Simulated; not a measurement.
Input file for the program: R-r2SCAN/def2-TZVPPD on CH6Si (SMILES C[SiH3]) with ghost functions, monomers drawn apart or pushed together. Files ending in .json are basis or fitting sets from the Basis Set Exchange.

Input:
```yaml
crystal:
  periodic: [false, false, false]
  atoms:
    - {symbol: C, position_ang: [-0.54495271, 0.75838188, 4.63977002]}
    - {symbol: Si, position_ang: [-0.18108863, -1.07789599, 4.51548555]}
    - {symbol: H, position_ang: [-0.02935304, 1.19682115, 5.49613758]}
    - {symbol: H, position_ang: [-1.61507211, 0.93374424, 4.76448194]}
    - {symbol: H, position_ang: [-0.21952555, 1.28521027, 3.74194221]}
    - {symbol: H, position_ang: [1.27145292, -1.31464298, 4.33480712]}
    - {symbol: H, position_ang: [-0.89868453, -1.68044913, 3.36660591]}
    - {symbol: H, position_ang: [-0.61605464, -1.77479855, 5.75103208]}
basis:
  gaussian:
    orbitals: def2-TZVPPD.json
    ghost_atoms:
      - {symbol: C, position_ang: [0.87883875, 0.08670683, 0.45526027]}
      - {symbol: C, position_ang: [-0.51024346, 0.68180204, 0.24485405]}
      - {symbol: H, position_ang: [1.55682397, 0.36663610, -0.35335539]}
      - {symbol: H, position_ang: [0.84171862, -1.00329362, 0.49444022]}
      - {symbol: H, position_ang: [1.32616653, 0.43233309, 1.38938324]}
      - {symbol: H, position_ang: [-0.47748493, 1.77313645, 0.22720046]}
      - {symbol: H, position_ang: [-1.19534105, 0.38359377, 1.04033541]}
      - {symbol: H, position_ang: [-0.94294756, 0.35026877, -0.70095558]}
hamiltonian:
  xc: {name: r2SCAN}
scf: {lower_state_search: off}
```

It printed:

```
Functional definition: r2SCAN
[...]
these checks for a lower state are left out or cut short: stability, starts, cluster_reference, orbital_swaps, neighbouring_geometries, increment
integrals: 0.35 GiB planned
1457 factors; their error is unknown
mean field: 1.53 GiB planned
mean field evaluation 1: about -9005.1461 eV, gradient 5.4e1 eV
mean field evaluation 2: about -8999.5765 eV, gradient 6.5e1 eV
mean field evaluation 4: about -9011.7141 eV, gradient 1.4e0 eV
mean field evaluation 8: about -9011.6913 eV, gradient 4.6e-1 eV
mean field evaluation 16: about -9011.6916 eV, gradient 9.9e-6 eV
mean field -9011.69155947 eV, -331.1735564666 hartree, gradient 9.9e-6 eV, S^2 0.000000; 0 other end points of the search recorded, 0 dependent functions left out
reference -9011.69157331 eV, -331.1735569752 hartree; 13, 13 occupied and 350, 350 virtual orbitals, 1457 factors
Total energy: -9011.69157331 eV, -331.1735569752 hartree
Checks for a lower state left out: stability, starts, cluster_reference, orbital_swaps, neighbouring_geometries, increment
```

The calculation finished and met its thresholds.

Cost: roughly 6 core-seconds.
